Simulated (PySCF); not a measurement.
Donors bound to In(F)3. All species are isolated molecules in the gas phase. One relaxed conformer stands for each flexible species; it need not be the lowest. Strings in code marks are SMILES.

Computed with PySCF with B3LYP-D3(BJ)/def2-TZVP // PBE0-D4/def2-SVP. B3LYP has the VWN-RPA correlation part, as in Gaussian. Delta-SCF ions had no search for a lower state. Excitations are Tamm–Dancoff values on a coarser integration grid. The basis has no diffuse functions, so Rydberg states are missing or too high.

| species | vertical ionisation energy (Delta-SCF) (eV) | LUMO (eV) | S1 oscillator strength | HOMO–LUMO gap (eV) | S1 excitation (TDA) (eV) |
|---|---|---|---|---|---|
| adduct with NH3 | 12.23 | -2.23 | 0.000 | 7.52 | 6.34 |
| free base NH3 (`N`) | 11.03 | – | – | 8.03 | – |
| free base H2O (`O`) | 12.71 | – | – | 8.99 | – |
| free base N(CH3)3 (`CN(C)C`) | 8.28 | – | 0.049 | 6.70 | 5.74 |
| adduct with pyridine ([In(F)3(pyridine)]) | 10.81 | -2.62 | 0.054 | 6.14 | 5.60 |
| free base pyridine (`c1ccncc1`) | 9.50 | -1.03 | 0.005 | 6.12 | 4.83 |
| free base CH3CN (`CC#N`) | 12.19 | – | 0.000 | 9.63 | 7.73 |
| adduct with CH3OH ([In(F)3(CH3OH)]) | 12.10 | -2.73 | 0.021 | 7.08 | 6.09 |
